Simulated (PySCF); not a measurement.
# [C2H4]+ (SMILES [CH2][CH2+]) at UCCSDT/STO-3G

Aim: the energy change on altering one bond length of [C2H4]+ at UCCSDT/STO-3G, from 2 runs. Input form: a Python script.

The calculation is run with PySCF 2.14.0.

8 further runs of the same task are left out: 8 set aside as unsound or not needed.

## 1. The structure to begin with

[C2H4]+ has 6 atoms, charge +1, and is taken as a doublet. As SMILES, `[CH2][CH2+]`. The coordinates come from a GFN2-xTB relaxation. This is one conformer, not always the lowest.

Bond lengths: C1–C2 1.307 Å, C1–H3 1.097 Å, C1–H4 1.098 Å, C2–H5 1.097 Å, C2–H6 1.097 Å. Angles: C1–C2–H5 125.0°, C1–C2–H6 125.1°, C2–C1–H3 125.1°, C2–C1–H4 125.0°, H5–C2–H6 109.9°, H3–C1–H4 109.9°.

## 2. A single-point energy at UCCSDT/STO-3G

job.py

```python
from pyscf import gto, scf, cc

mol = gto.M(
    atom='''
C   -0.161720  -0.630520  -0.058830
C    0.161070   0.630500   0.058990
H   -1.053630  -1.096470   0.377870
H    0.421130  -1.380370  -0.609050
H    0.716390   1.210870  -0.688350
H   -0.083230   1.265990   0.919370
''',
    charge=1,
    verbose=3,
    spin=1,
    basis='sto-3g',
    max_memory=1860,
)

hf = scf.UHF(mol)
hf.conv_tol = 1e-10
hf.kernel()
if not hf.converged:
    hf = hf.newton().run(hf.mo_coeff, hf.mo_occ)

mycc = cc.CCSDT(hf, frozen=2)
mycc.kernel()
e_final = mycc.e_tot
print('E = %.10f Eh' % e_final)
```

Run with:

```console
$ OMP_NUM_THREADS=1 python job.py
```

Log:

```text
converged SCF energy = -76.7759677703009  <S^2> = 0.76008287  2S+1 = 2.0100576
_make_eris_incore_UCCSDT

WARN: A large `blksize_v_aaa` is being used, which may cause large memory consumption
      for storing contraction intermediates. If memory is sufficient, consider using
      `pyscf.cc.uccsdt_highm.UCCSDT` instead.

WARN: A large `blksize_v_aab` is being used, which may cause large memory consumption
      for storing contraction intermediates. If memory is sufficient, consider using
      `pyscf.cc.uccsdt_highm.UCCSDT` instead.

UCCSDT converged
E(UCCSDT) = -76.89537941629101   E_corr = -0.1194116459901397
E_corr(same-spin) = -0.0116266207576706
E_corr(oppo-spin) = -0.107785025232469
E = -76.8953794163 Eh
```

It took 1.3 s on 1 thread of Arm Neoverse V2, shared host; peak memory 0.11 GiB.

## 3. The distorted shape

run.py

```python
from pyscf import gto, scf, cc

mol = gto.M(
    atom='''
C     -0.515512    -1.410885     0.171315
C      0.094473     0.972098     0.393963
H     -2.200977    -2.291403     0.996558
H      0.585915    -2.827896    -0.868450
H      1.353781     2.288213    -1.300793
H     -0.367187     2.173000     2.019845
''',
    spin=1,
    unit='bohr',
    verbose=3,
    charge=1,
    basis='sto-3g',
    max_memory=1860,
)

myscf = scf.UHF(mol)
myscf.conv_tol = 1e-10
myscf.kernel()
if not myscf.converged:
    myscf = myscf.newton().run(myscf.mo_coeff, myscf.mo_occ)

mycc = cc.CCSDT(myscf, frozen=2)
mycc.kernel()
e_final = mycc.e_tot
print(f'total energy: {e_final:.8f} hartree')
```

Run with:

```console
$ OMP_NUM_THREADS=1 python run.py
```

Log:

```text
converged SCF energy = -76.7497176156726  <S^2> = 0.76167975  2S+1 = 2.0116458
_make_eris_incore_UCCSDT

WARN: A large `blksize_v_aaa` is being used, which may cause large memory consumption
      for storing contraction intermediates. If memory is sufficient, consider using
      `pyscf.cc.uccsdt_highm.UCCSDT` instead.

WARN: A large `blksize_v_aab` is being used, which may cause large memory consumption
      for storing contraction intermediates. If memory is sufficient, consider using
      `pyscf.cc.uccsdt_highm.UCCSDT` instead.

UCCSDT converged
E(UCCSDT) = -76.87938675289384   E_corr = -0.1296691372212246
E_corr(same-spin) = -0.0121412612188432
E_corr(oppo-spin) = -0.117527876002381
total energy: -76.87938675 hartree
```

Wall time 1.4 s (1 thread of Arm Neoverse V2, shared host); peak memory 0.11 GiB.

## 4. What came out

Level: UCCSDT/STO-3G, 2 core orbitals frozen.

| quantity | value |
| --- | --- |
| first shape: total energy | -76.89538 Eh |
| first shape: HOMO energy (Hartree–Fock orbitals) (highest over α and β) | -19.73 eV |
| first shape: LUMO energy (Hartree–Fock orbitals) (lowest over α and β) | -6.31 eV |
| first shape: correlation energy (2 core orbitals frozen) | -119.4 mEh |
| first shape: ⟨S²⟩ of the reference determinant | 0.760 |
| first shape: T1 diagnostic | 0.020 |
| distorted shape: total energy | -76.87939 Eh |
| distorted shape: HOMO energy (Hartree–Fock orbitals) (highest over α and β) | -19.26 eV |
| distorted shape: LUMO energy (Hartree–Fock orbitals) (lowest over α and β) | -6.06 eV |
| distorted shape: correlation energy (2 core orbitals frozen) | -129.7 mEh |
| distorted shape: ⟨S²⟩ of the reference determinant | 0.762 |
| distorted shape: T1 diagnostic | 0.023 |
| energy change with the C2–H5 bond stretched from 1.097 to 1.317 Å | 0.435 eV |

What this shows: With the C2–H5 bond stretched from 1.097 to 1.317 Å the energy rises by 0.44 eV (42.0 kJ/mol). The first shape isn't relaxed at this level, so the change isn't measured from a minimum. The minimal basis adds a large error of its own.
